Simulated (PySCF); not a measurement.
Input for PySCF: R-B3LYP/6-31G* on CH4 (SMILES C) with ghost functions, monomers drawn apart or pushed together.

```python
from pyscf import gto, scf, dft, mp
from pyscf.data.elements import chemcore

mol = gto.M(
    atom='''
    C     0.72750858   -0.25068618    5.60163910
    H     0.89976481   -0.79199992    6.53057156
    H     1.19689594    0.73102225    5.67391553
    H     1.16005471   -0.80454476    4.76967582
    H    -0.34732026   -0.13911329    5.45476148
    ghost-O    1.00359382   -0.95433350   -0.00968551
    ghost-Ge   -0.47690790    0.02248636   -0.24237354
    ghost-O   -0.30372657    1.59505425    0.58343886
    ghost-H    1.78806361   -0.53920456   -0.38303570
    ghost-H   -0.67766233    0.40253068   -1.71474951
    ghost-H   -1.57730660   -0.84070289    0.38618405
    ghost-H   -0.19935862    1.50038717    1.53632849
    ''',
    basis='6-31g*',
    cart=True,
    charge=0, spin=0, verbose=3, max_memory=1800)
mf = dft.RKS(mol, xc='b3lyp')
mf.conv_tol = 1e-8
mf.max_cycle = 100
mf.kernel()
if not mf.converged:
    mf = mf.newton().run(mf.mo_coeff, mf.mo_occ)
```

It printed:

```
converged SCF energy = -40.5183661055095
```

The calculation finished and met its thresholds.

Cost: very roughly 12 core-seconds.
